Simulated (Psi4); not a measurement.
**H3O+ (oxonium) at CCSD(T)/6-31G(d) (spherical functions, sweep point 3)**

What is the vertical singlet–triplet gap of H3O+ (oxonium) at CCSD(T)/6-31G* (spherical functions, sweep point 3)? Input form: a Python script.

The results are computed with Psi4 1.11.

## 1. The structure to begin with

H3O+ has 4 atoms, charge +1, and is taken as a singlet. As SMILES, `[OH3+]`. The coordinates come from a PBE0-D4/def2-TZVP relaxation.

Bond lengths: O1–H2 0.978 Å, O1–H3 0.978 Å, O1–H4 0.978 Å. Angles: H2–O1–H3 113.0°, H2–O1–H4 113.0°, H3–O1–H4 113.0°.

## 2. A single-point energy at CCSD(T)/6-31G(d) (spherical functions, sweep point 3)

job.py

```python
import psi4

psi4.set_memory('1600 MB')
psi4.set_num_threads(1)
psi4.set_output_file('psi4.out', False)

geom = psi4.geometry("""
1 1
O      0.181970    -0.056700    -0.052760
H      0.219060     0.918440     0.015140
H     -0.408890    -0.368290    -0.767380
H      0.007860    -0.493450     0.805020
symmetry c1
""")

options = {'puream': True, 'scf_type': 'pk', 'num_frozen_docc': 1}
psi4.set_options(options)

E, wfn = psi4.energy("ccsd(t)/6-31G*", molecule=geom, return_wfn=True)
print(f'ccsd(t)/6-31G* energy: {E:.10f} Eh')
```

Started as:

```bash
python job.py
```

psi4.out:

```text
[...]
  Running in c1 symmetry.
[...]
  Nuclear repulsion =   13.956307360664804
[...]
  Multiplicity = 1
[...]
  Nalpha       = 5
  Nbeta        = 5
[...]
    Number of basis functions: 20
[...]
   @RHF iter   1:   -76.25412554810262    9.98640e-02   1.19237e-02 DIIS/ADIIS
[...]
   @RHF iter  10:   -76.28700329823312   -1.98952e-13   1.07952e-09 DIIS
[...]
    Orbital Energies [Eh]
    ---------------------
    Doubly Occupied:
       1A    -21.004105     2A     -1.801783     3A     -1.138775
       4A     -1.138744     5A     -0.952307
[...]
  @RHF Final Energy:   -76.28700329823312
   => Energetics <=
    Nuclear Repulsion Energy =             13.9563073606648036
    One-Electron Energy =                -128.4151948803898335
    Two-Electron Energy =                  38.1718842214919079
    Total Energy =                        -76.2870032982331168
[...]
 Multipole Moments:
 ------------------------------------------------------------------------------------
     Multipole            Electronic (a.u.)      Nuclear  (a.u.)        Total (a.u.)
 ------------------------------------------------------------------------------------
 L = 1.  Multiply by 2.5417464519 to convert [e a0] to [Debye]
 Dipole X            :         -0.0620042           -0.5737000           -0.6357041
 Dipole Y            :          0.0193500            0.1787591            0.1981091
 Dipole Z            :          0.0179527            0.1663531            0.1843058
 Magnitude           :                                                    0.6908948
[...]
      * MP2 total energy                      =  -76.471174339675827
[...]
      * CCSD total energy                     =  -76.481804036678724
[...]
      * CCSD(T) total energy                  =  -76.483566313544472
```

Standard output:

```text
ccsd(t)/6-31G* energy: -76.4835663135 Eh
```

Wall time 3.9 s (1 thread of Intel Xeon at 2.70GHz, shared host); peak memory 0.19 GiB.

## 3. The triplet at the same level

h3o.py

```python
import psi4

psi4.set_memory(1600000000)
psi4.set_num_threads(1)
psi4.core.set_output_file('output.dat', False)

mol = psi4.geometry("""
1 3
O      0.181970    -0.056700    -0.052760
H      0.219060     0.918440     0.015140
H     -0.408890    -0.368290    -0.767380
H      0.007860    -0.493450     0.805020
symmetry c1
""")

psi4.set_options({
    'reference': 'uhf',
    'puream': True,
    'scf_type': 'pk',
    'num_frozen_docc': 1,
    'maxiter': 100,
})

e, wfn = psi4.energy('ccsd(t)/6-31G*', molecule=mol, return_wfn=True)
print('E =', round(e, 9))
```

Started as:

```bash
python h3o.py
```

output.dat:

```text
[...]
  Running in c1 symmetry.
[...]
  Nuclear repulsion =   13.956307360664804
[...]
  Multiplicity = 3
[...]
  Nalpha       = 6
  Nbeta        = 4
[...]
    Number of basis functions: 20
[...]
   @UHF iter   1:   -75.84076603457744    5.13223e-01   1.71947e-02 ADIIS/DIIS
[...]
   @UHF iter  13:   -75.89765413490863   -2.27374e-13   6.90692e-09 DIIS
[...]
   @S^2 Observed:                2.003639493E+00
[...]
    Orbital Energies [Eh]
    ---------------------
    Alpha Occupied:
       1A    -21.235005     2A     -2.048743     3A     -1.313273
       4A     -1.313249     5A     -1.267594     6A     -0.469735
    Alpha Virtual:
       7A     -0.112959     8A     -0.112953     9A      0.547091
      10A      0.574344    11A      0.574425    12A      0.639204
      13A      0.829212    14A      0.829224    15A      1.158628
      16A      1.388029    17A      1.388044    18A      1.868473
      19A      2.315602    20A      2.315675
    Beta Occupied:
[...]
  @UHF Final Energy:   -75.89765413490863
   => Energetics <=
    Nuclear Repulsion Energy =             13.9563073606648036
    One-Electron Energy =                -126.5222804403556154
    Two-Electron Energy =                  36.6683189447821718
    Total Energy =                        -75.8976541349086347
  UHF NO Occupations:
  HONO-2 :    4  A 1.9984332
  HONO-1 :    5  A 1.0000000
[...]
 Multipole Moments:
 ------------------------------------------------------------------------------------
     Multipole            Electronic (a.u.)      Nuclear  (a.u.)        Total (a.u.)
 ------------------------------------------------------------------------------------
 L = 1.  Multiply by 2.5417464519 to convert [e a0] to [Debye]
 Dipole X            :          0.4667803           -0.5737000           -0.1069197
 Dipole Y            :         -0.1455425            0.1787591            0.0332166
 Dipole Z            :         -0.1352034            0.1663531            0.0311497
 Magnitude           :                                                    0.1162130
[...]
      * MP2 total energy                      =  -76.047860312454844
[...]
      * CCSD total energy                     =  -76.065277231697962
[...]
      * CCSD(T) total energy                     =  -76.067575828915722
```

On the terminal:

```text
E = -76.067575829
```

Wall time 3.6 s (1 thread of Intel Xeon at 2.70GHz, shared host); peak memory 0.19 GiB.

## 4. What came out

At CCSD(T)/6-31G* (spherical functions, sweep point 3), 1 core orbital frozen:

```
                                                           quantity         value
                                              singlet: total energy  -76.48357 Eh
                       singlet: HOMO energy (Hartree–Fock orbitals)     -25.91 eV
                       singlet: LUMO energy (Hartree–Fock orbitals)      -3.07 eV
                     singlet: HOMO–LUMO gap (Hartree–Fock orbitals)      22.84 eV
                singlet: correlation energy (1 core orbital frozen)    -196.6 mEh
                                            singlet: (T) correction     -1.76 mEh
                                             singlet: T1 diagnostic         0.006
                                              triplet: total energy  -76.06758 Eh
triplet: HOMO energy (Hartree–Fock orbitals) (highest over α and β)     -12.78 eV
 triplet: LUMO energy (Hartree–Fock orbitals) (lowest over α and β)     -11.49 eV
                triplet: correlation energy (1 core orbital frozen)    -169.9 mEh
                                            triplet: (T) correction     -2.30 mEh
                         triplet: ⟨S²⟩ of the reference determinant         2.004
                                             triplet: T1 diagnostic         0.010
                   vertical energy of the triplet above the singlet     11.320 eV
```

**Reading.** At this shape the triplet lies 11.32 eV (1092 kJ/mol) above the singlet. The triples (singlet) make up 0.9 % of the correlation energy. The triples (triplet) make up 1.4 % of the correlation energy.
